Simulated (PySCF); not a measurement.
Core-level binding energies of `Cc1[cH+]c1F`

C4H4F (charge +1).
Bonds: C1–C2, C2–C3, C3–C4, C4–F5, C2–C4 (double). Hydrogens: H6, H7, H8 on C1; H9 on C3.

The calculation used PySCF, delta-SCF UKS SCAN, pcX-2 on the ionised atom, pcseg-1 elsewhere, spin-free X2C. These are vertical core ionisation energies against the vacuum level, from separate self-consistent calculations with and without the core hole.

**Question.** List the computed XPS lines with their assignment.

**Answer.** 
```json
{"atom(s)": "C1", "environment": "carbon bonded to C and 3 H", "level": "C 1s", "binding energy (eV)": "297.27", "above the level's lowest (eV)": "0.00", "count": "1"}
{"atom(s)": "C2", "environment": "unsaturated ring carbon", "level": "C 1s", "binding energy (eV)": "299.72", "above the level's lowest (eV)": "+2.45", "count": "1"}
{"atom(s)": "C3", "environment": "unsaturated ring CH carbon", "level": "C 1s", "binding energy (eV)": "299.23", "above the level's lowest (eV)": "+1.96", "count": "1"}
{"atom(s)": "C4", "environment": "unsaturated ring carbon", "level": "C 1s", "binding energy (eV)": "301.65", "above the level's lowest (eV)": "+4.38", "count": "1"}
{"atom(s)": "F5", "environment": "fluorine bonded to C", "level": "F 1s", "binding energy (eV)": "700.83", "above the level's lowest (eV)": "0.00", "count": "1"}
```

Lowest listed C 1s: C1, bonded to C and 3 H. Highest, 4.38 eV above it: C4, bonded to F and 2 C (aromatic in the SMILES).

**Question.** Give the binding energy of C 1s of C1 in hartree and in kJ/mol.

**Answer.** 297.27 eV = 10.9245 Eh = 28682 kJ/mol.

**Question.** Which photon energy gives electrons from C 1s of C1 a kinetic energy of 200 eV, and what is their de Broglie wavelength?

**Answer.** hν = 297.27 + 200 = 497.27 eV, recoil neglected; λ = 12.264 Å/√(E/eV) = 0.87 Å.

The species carries charge +1, so core ionisation leaves charge +2. Isolated species at its PBE0-D3(BJ)/def2-SVP geometry, gas phase.

The PySCF run behind this (9 atoms in its input) took 17 s (wall time) on one thread (processor not recorded).
